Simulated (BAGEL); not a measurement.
**NO+ (nitrosonium): FCI/STO-3G (density fitting with qzvpp-jkfit)**

What is the vertical singlet–triplet gap of NO+ (nitrosonium) at FCI/STO-3G (density fitting with qzvpp-jkfit)? 

The calculation is run with BAGEL 1.2.2.

### Step 1. Starting point

NO+: 2 atoms, total charge +1, spin state singlet. As SMILES, `N#[O+]`. The bond length is the measured one.

Bond lengths: N1–O2 1.063 Å.

### Step 2. A single-point energy at FCI/STO-3G (density fitting with qzvpp-jkfit)

fci.json

```json
{ "bagel" : [

{
  "title" : "molecule",
  "basis" : "sto-3g",
  "df_basis" : "qzvpp-jkfit",
  "angstrom" : true,
  "geometry" : [
    { "atom" : "N", "xyz" : [       0.000000,       0.000000,       0.000000 ] },
    { "atom" : "O", "xyz" : [       0.000000,       0.000000,       1.063220 ] }
  ]
},

{ "title" : "hf", "charge" : 1 },

{ "title" : "fci", "nstate" : 1, "charge" : 1, "ncore" : 2 }

]}
```

Command:

```
BAGEL_NUM_THREADS=1 BAGEL fci.json > fci.out
```

Output:

```text
* using 1 threads per process

  ===============================================================
  ===============================================================

  *** Geometry ***

  { "atom" : "N", "xyz" : [      0.000000,      0.000000,      0.000000 ] },
  { "atom" : "O", "xyz" : [      0.000000,      0.000000,      2.009195 ] },

  Number of auxiliary basis functions:      154

  Since a DF basis is specified, we compute 2- and 3-index integrals:
    o Being stored without compression. Storage requirement is 0.000 GB

  Number of basis functions:       10
  Number of electrons      :       15

    * METHOD: MOLECULE                             0.02

  *** RHF ***

  === Nuclear Repulsion ===
    27.8718645224

      * DIIS with orbital gradients will be used.

  === RHF iteration (sto-3g) ===
      0       -127.18280874          0.01075298           0.00
      1       -127.18543744          0.00746652           0.00
      2       -127.18633364          0.00147290           0.00
      3       -127.18639706          0.00008192           0.00
      4       -127.18639747          0.00000815           0.00
      5       -127.18639747          0.00000152           0.00
      6       -127.18639747          0.00000033           0.00
      7       -127.18639747          0.00000000           0.00
    * SCF iteration converged.

    * Permanent dipole moment:
           (   -0.000000,     0.000000,     0.151511) a.u.

    * METHOD: HF                                   0.02

  ---------------------------
        FCI calculation
  ---------------------------

  Performs exactly the same way as Knowles & Handy 1984 CPL

  o alpha-beta strings
      length:           112
  o size of the space
      determinant space:  3136
      spin-adapted space: 1176

  o single displacement lists (alpha)
      length:          1120
  o single displacement lists (beta)
      length:          1120

     guess   0:   closed 11111...             open ........

  === FCI iteration ===

      0  0      -127.18639747     1.11e-02      0.00
      1  0      -127.33230032     4.80e-03      0.00
      2  0      -127.35260576     1.93e-03      0.00
      3  0      -127.35622105     6.78e-04      0.00
      4  0      -127.35672817     2.37e-04      0.00
      5  0      -127.35678857     6.77e-05      0.00
      6  0      -127.35679258     2.04e-05      0.00
      7  0      -127.35679290     6.76e-06      0.00
      8  0      -127.35679294     1.81e-06      0.00
      9  0      -127.35679294     4.45e-07      0.00
     10  0      -127.35679294     1.09e-07      0.00
     11  0      -127.35679294     2.30e-08      0.00
     12  0      -127.35679294     5.93e-09      0.00
     13  0      -127.35679294     1.79e-09      0.00
     14  0      -127.35679294     6.15e-10      0.00
     15  0      -127.35679294     1.81e-10      0.00
     16  0 *    -127.35679294     4.92e-11      0.00

     * ci vector, state   0, <S^2> = -0.0000
       22222...    -0.9552745544
       222.22..     0.1272459416
       22.22.2.     0.1272459416
       22ab2ab.    -0.0834106971
       22ba2ba.    -0.0834106971
       22aa2bb.    -0.0514838173
       22bb2aa.    -0.0514838173

    * METHOD: FCI                                  0.02

  ===============================================================
```

Wall time 0.22 s (1 thread of Arm Neoverse V2, shared host).

### Step 3. The triplet, same level

fci.json

```json
{ "bagel": [

{
  "title": "molecule",
  "basis": "sto-3g",
  "df_basis": "qzvpp-jkfit",
  "angstrom": true,
  "geometry": [
    { "atom": "N", "xyz": [       0.000000,       0.000000,       0.000000 ] },
    { "atom": "O", "xyz": [       0.000000,       0.000000,       1.063220 ] }
  ]
},

{ "title": "hf", "charge": 1 },

{ "title": "fci", "nstate": 1, "charge": 1, "ncore": 2, "nspin": 2 }

]}
```

Command:

```
BAGEL_NUM_THREADS=1 BAGEL fci.json > fci.out
```

Output:

```text
* using 1 threads per process

  ===============================================================
  ===============================================================

  *** Geometry ***

  { "atom" : "N", "xyz" : [      0.000000,      0.000000,      0.000000 ] },
  { "atom" : "O", "xyz" : [      0.000000,      0.000000,      2.009195 ] },

  Number of auxiliary basis functions:      154

  Since a DF basis is specified, we compute 2- and 3-index integrals:
    o Being stored without compression. Storage requirement is 0.000 GB

  Number of basis functions:       10
  Number of electrons      :       15

    * METHOD: MOLECULE                             0.02

  *** RHF ***

  === Nuclear Repulsion ===
    27.8718645224

      * DIIS with orbital gradients will be used.

  === RHF iteration (sto-3g) ===
      0       -127.18280874          0.01075298           0.00
      1       -127.18543744          0.00746652           0.00
      2       -127.18633364          0.00147290           0.00
      3       -127.18639706          0.00008192           0.00
      4       -127.18639747          0.00000815           0.00
      5       -127.18639747          0.00000152           0.00
      6       -127.18639747          0.00000033           0.00
      7       -127.18639747          0.00000000           0.00
    * SCF iteration converged.

    * Permanent dipole moment:
           (   -0.000000,     0.000000,     0.151511) a.u.

    * METHOD: HF                                   0.02

  ---------------------------
        FCI calculation
  ---------------------------

  Performs exactly the same way as Knowles & Handy 1984 CPL

  o alpha-beta strings
      length:            98
  o size of the space
      determinant space:  1960
      spin-adapted space: 1512

  o single displacement lists (alpha)
      length:           504
  o single displacement lists (beta)
      length:          1400

     guess   0:   closed 1111....             open ....11..

  === FCI iteration ===

      0  0      -126.93190505     1.23e-02      0.00
      1  0      -127.06357117     5.08e-03      0.00
      2  0      -127.07887333     2.11e-03      0.00
      3  0      -127.08183040     8.01e-04      0.00
      4  0      -127.08237206     3.63e-04      0.00
      5  0      -127.08250245     1.61e-04      0.00
      6  0      -127.08252686     7.95e-05      0.00
      7  0      -127.08253176     3.42e-05      0.00
      8  0      -127.08253253     1.09e-05      0.00
      9  0      -127.08253261     3.67e-06      0.00
     10  0      -127.08253263     1.32e-06      0.00
     11  0      -127.08253263     5.48e-07      0.00
     12  0      -127.08253263     2.79e-07      0.00
     13  0      -127.08253263     8.22e-08      0.00
     14  0      -127.08253263     2.30e-08      0.00
     15  0      -127.08253263     8.01e-09      0.00
     16  0      -127.08253263     3.07e-09      0.00
     17  0      -127.08253263     1.01e-09      0.00
     18  0      -127.08253263     2.63e-10      0.00
     19  0 *    -127.08253263     7.88e-11      0.00

     * ci vector, state   0, <S^2> = 2.0000
       2222aa..     0.9481292981
       22.2aa2.    -0.1370091527
       2ab22aa.    -0.1153572388
       22b2aaa.    -0.1097377372
       22baa2a.     0.0921740883
       22aaa2b.     0.0686193980
       2a222a..     0.0669276783
       2aa22ab.     0.0589167294
       22a2baa.    -0.0585861787
       2a2a22..    -0.0585268569
       2.22aa2.    -0.0563739204
       2ba22aa.    -0.0554349434
       2a22ba.a    -0.0510487763

    * METHOD: FCI                                  0.01

  ===============================================================
```

Wall time 0.2 s (1 thread of Arm Neoverse V2, shared host).

### Step 4. Outcome

Level: FCI/STO-3G (density fitting with qzvpp-jkfit), 2 core orbitals frozen.

| quantity | value |
| --- | --- |
| singlet: total energy | -127.35679 Eh |
| triplet: total energy | -127.08253 Eh |
| vertical energy of the triplet above the singlet | 7.463 eV |

In words: At this shape the triplet lies 7.46 eV (172 kcal/mol) above the singlet. In a minimal basis such a difference can be off by several eV, whatever the method.
